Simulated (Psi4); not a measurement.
CHF3, triplet, at the geometry of the source list (a higher spin typed on purpose: for a closed-shell molecule this is an excited state). Base run: HF/def2-SV(P) (Psi4).

Geometry (Å):
```xyz
5

F      1.0917    -0.6118    -0.3828
C      0.0012     0.0046     0.0584
F     -1.0605    -0.6917    -0.3310
F     -0.0569     1.2069    -0.5029
H      0.0245     0.0920     1.1584
```
Charge 0, spin multiplicity 3.
Orbitals are unrestricted.
All else is at Psi4's defaults (density fitting).
Base energy -336.07369 Eh.

Each row names what was changed in the base input (with any setting that the change needs).

```csv
change,ΔE vs base (mEh),SCF cycles,basis functions,outcome
base,0.000,11,58,converged
df_basis_scf = cc-pvtz-jkfit,-0.230,11,58,converged
scf_type = mem_df,0.000,11,58,converged
e_convergence = 1e-8,0.000,11,58,converged
scf_initial_accelerator = ediis,0.000,11,58,converged
guess = sapgau,100.2,36,58,another SCF solution
level_shift = 1.0,0.000,11,58,converged
df_basis_scf = cc-pvqz-jkfit,-0.317,11,58,converged
cholesky_tolerance = 1e-3 (with scf_type cd),0.887,11,58,converged
basis_guess = true,0.000,9,58,converged
guess = sadno,100.2,29,58,another SCF solution
basis_guess = sto-3g,100.2,17,58,another SCF solution
guess = huckel,0.000,14,58,converged
```

A guess, shift, damping, solver or small numerical setting can't move a converged solution much, so rows marked as another SCF solution ended in a different state.

Open shells are given as the SCF converged; they aren't shown to be the lowest states, and a large step between rows can be another state.
